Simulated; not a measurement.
C4H6, SMILES `C1[C@H]2C[C@@H]12` (charge 0, multiplicity 1).

Z-matrix (Å, degrees):
```
C
H 1 1.0760
C 1 1.4848 2 129.37
H 3 1.0760 1 129.37 2 0.00
C 1 1.4946 2 129.87 3 81.26
H 5 1.0847 1 116.90 2 -11.43
H 5 1.0895 6 114.39 1 -146.15
C 3 1.4946 4 129.87 1 81.26
H 8 1.0847 3 116.90 4 -11.43
H 8 1.0895 9 114.39 1 146.15
```
Charge 0, spin multiplicity 1.

Frozen-core energies in 6-31g from the program at a geometry from B3LYP-D3(BJ)/def2-TZVP; the HF reference has <S^2> = 0.00 and the T1 diagnostic is 0.006.

```
level  energy (Ha)
-----  -----------
HF      -154.78914
MP2     -155.14645
CCSD    -155.18469
```

Problem. Estimate the energies of CCSD(T), CCSDT and CCSDT(Q), and give each level's difference from CCSDT(Q).

Solution. 
```
level     energy (Ha)  difference from CCSDT(Q) (mHa)
--------  -----------  ------------------------------
MP2        -155.14645                           50.80
CCSD       -155.18469                           12.56
CCSD(T)    -155.19583                            1.42
CCSDT      -155.19633                            0.92
CCSDT(Q)   -155.19725                            0.00
```
